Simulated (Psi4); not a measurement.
**MgN2H4 (Mg(NH2)2) at wB97X-D/def2-TZVPD (sweep point 5)**

What is the vertical singlet–triplet gap of MgN2H4 (Mg(NH2)2) at wB97X-D/def2-TZVPD (sweep point 5)? 

Program for the calculation: Psi4 1.11.

4 further runs of the same task are left out: 4 set aside as unsound or not needed.

### Step 1. The system as given

MgN2H4 has 7 atoms, charge 0, and is taken as a singlet. As SMILES, `[NH2][Mg][NH2]`. The shape comes from GFN1-xTB, which is rough for such elements, and wasn't checked as a minimum.

Bond lengths: Mg1–N2 1.920 Å, Mg1–N5 1.920 Å, N2–H3 1.014 Å, N2–H4 1.017 Å, N5–H6 1.016 Å, N5–H7 1.014 Å. Angles: N2–Mg1–N5 141.7°, Mg1–N2–H3 114.0°, Mg1–N2–H4 107.1°, Mg1–N5–H6 107.9°, Mg1–N5–H7 113.5°, H3–N2–H4 105.3°, H6–N5–H7 105.3°.

### Step 2. A single-point energy at wB97X-D/def2-TZVPD (sweep point 5)

Contents of h4mgn2.inp:

```
memory 1600 mb

molecule {
  0 1
  Mg    -0.223650     0.286500    -0.000720
  N      0.287850    -0.092030     1.810570
  H      0.314170     0.724620     2.411120
  H     -0.431690    -0.692020     2.204970
  N      0.070450    -0.303550    -1.804360
  H      0.740990     0.327400    -2.234660
  H     -0.758130    -0.250920    -2.386910
  units angstrom
  symmetry c1
}

set {
  basis                def2-TZVPD
  puream               true
  scf_type             pk
  dft_radial_points    99
  dft_spherical_points 590
  d_convergence        1e-06
  e_convergence        1e-06
}

result, w = energy('wb97x-d', return_wfn=True)
```

Launch:

```sh
$ psi4 h4mgn2.inp h4mgn2.out -n 1
```

h4mgn2.out:

```text
[...]
  Running in c1 symmetry.
[...]
  Nuclear repulsion =   82.967765245436823
[...]
  Multiplicity = 1
[...]
  Nalpha       = 15
  Nbeta        = 15
[...]
    Number of basis functions: 145
[...]
   @RKS iter   1:  -311.39681963031330   -5.50392e-01   8.41008e-03 ADIIS/DIIS
[...]
   @RKS iter   9:  -312.01777096113852   -9.03995e-08   5.38032e-07 DIIS
[...]
    Orbital Energies [Eh]
    ---------------------
    Doubly Occupied:
       1A    -46.933120     2A    -14.369892     3A    -14.369822
       4A     -3.197649     5A     -1.931544     6A     -1.929616
       7A     -1.922226     8A     -0.884072     9A     -0.880954
      10A     -0.516345    11A     -0.515474    12A     -0.418689
      13A     -0.388797    14A     -0.319624    15A     -0.305340
[...]
  @RKS Final Energy:  -312.01777096113852
   => Energetics <=
    Nuclear Repulsion Energy =             82.9677652454368229
    One-Electron Energy =                -596.8405276054347723
    Two-Electron Energy =                 224.3529236675846050
    DFT Exchange-Correlation Energy =     -22.4961641806420722
    Empirical Dispersion Energy =          -0.0017680880830666
    VV10 Nonlocal Energy =                  0.0000000000000000
    Total Energy =                       -312.0177709611385239
[...]
 Multipole Moments:
 ------------------------------------------------------------------------------------
     Multipole            Electronic (a.u.)      Nuclear  (a.u.)        Total (a.u.)
 ------------------------------------------------------------------------------------
 L = 1.  Multiply by 2.5417464519 to convert [e a0] to [Debye]
 Dipole X            :         -0.9570711           -0.0980622           -1.0551333
 Dipole Y            :          1.2181923            0.0107016            1.2288939
 Dipole Z            :         -0.0047965           -0.0094701           -0.0142666
 Magnitude           :                                                    1.6197809
[...]
```

Wall time 71 s (1 thread of Intel Xeon Platinum 8259CL at 2.50GHz (Skylake/Cascade Lake), shared host); peak memory 1.1 GiB.

### Step 3. The triplet, same level

Contents of job.inp:

```
memory 1.6 GB

molecule m {
  0 3
  Mg    -0.223650     0.286500    -0.000720
  N      0.287850    -0.092030     1.810570
  H      0.314170     0.724620     2.411120
  H     -0.431690    -0.692020     2.204970
  N      0.070450    -0.303550    -1.804360
  H      0.740990     0.327400    -2.234660
  H     -0.758130    -0.250920    -2.386910
  units angstrom
  symmetry c1
}

set basis def2-TZVPD
set reference uks
set puream true
set scf_type pk
set dft_radial_points 99
set dft_spherical_points 590
set d_convergence 1e-06
set e_convergence 1e-06
set maxiter 150

e, wfn = energy('wb97x-d', return_wfn=True)
print_variables()
```

Launch:

```sh
$ psi4 -i job.inp -o job.out -n 1
```

job.out:

```text
[...]
  Running in c1 symmetry.
[...]
  Nuclear repulsion =   82.967765245436823
[...]
  Multiplicity = 3
[...]
  Nalpha       = 16
  Nbeta        = 14
[...]
    Number of basis functions: 145
[...]
   @UKS iter   1:  -311.48918108629863   -6.42753e-01   6.54611e-03 ADIIS/DIIS
[...]
   @UKS iter  11:  -311.88246725209399   -4.65503e-07   8.50326e-07 DIIS
[...]
   @S^2 Observed:                2.009662392E+00
[...]
    Orbital Energies [Eh]
    ---------------------
    Alpha Occupied:
       1A    -46.931264     2A    -14.451113     3A    -14.449108
       4A     -3.193406     5A     -1.925734     6A     -1.923157
       7A     -1.923070     8A     -0.964887     9A     -0.961557
      10A     -0.581492    11A     -0.579816    12A     -0.482177
      13A     -0.457970    14A     -0.414736    15A     -0.406586
      16A     -0.176951
    Alpha Virtual:
      17A      0.026785    18A      0.038952    19A      0.045937
      20A      0.090010    21A      0.098874    22A      0.127746
      23A      0.136191    24A      0.142139    25A      0.148480
[...]
  @UKS Final Energy:  -311.88246725209399
   => Energetics <=
    Nuclear Repulsion Energy =             82.9677652454368229
    One-Electron Energy =                -595.5968967219298520
    Two-Electron Energy =                 223.1692110346397726
    DFT Exchange-Correlation Energy =     -22.4207787221576460
    Empirical Dispersion Energy =          -0.0017680880830666
    VV10 Nonlocal Energy =                  0.0000000000000000
    Total Energy =                       -311.8824672520939885
[...]
 Multipole Moments:
 ------------------------------------------------------------------------------------
     Multipole            Electronic (a.u.)      Nuclear  (a.u.)        Total (a.u.)
 ------------------------------------------------------------------------------------
 L = 1.  Multiply by 2.5417464519 to convert [e a0] to [Debye]
 Dipole X            :          0.4257719           -0.0980622            0.3277098
 Dipole Y            :         -0.4331781            0.0107016           -0.4224765
 Dipole Z            :         -0.0079635           -0.0094701           -0.0174336
 Magnitude           :                                                    0.5349617
[...]
```

It took 1.9 min on 1 thread of Intel Xeon Platinum 8259CL at 2.50GHz (Skylake/Cascade Lake), shared host; peak memory 1.1 GiB.

### Step 4. Summary of results

At wB97X-D/def2-TZVPD (sweep point 5):

| quantity | value |
| --- | --- |
| singlet: total energy | -312.01777 Eh |
| singlet: dipole moment | 4.12 D |
| singlet: HOMO energy | -8.31 eV |
| singlet: LUMO energy | -0.06 eV |
| singlet: HOMO–LUMO gap | 8.25 eV |
| singlet: dispersion energy | -4.64 kJ/mol |
| triplet: total energy | -311.88247 Eh |
| triplet: dipole moment | 1.36 D |
| triplet: HOMO energy (highest over α and β) | -4.82 eV |
| triplet: LUMO energy (lowest over α and β) | -3.93 eV |
| triplet: dispersion energy | -4.64 kJ/mol |
| triplet: ⟨S²⟩ | 2.010 |
| vertical energy of the triplet above the singlet | 3.682 eV |

**Reading.** At this shape the triplet lies 3.68 eV (85 kcal/mol) above the singlet.
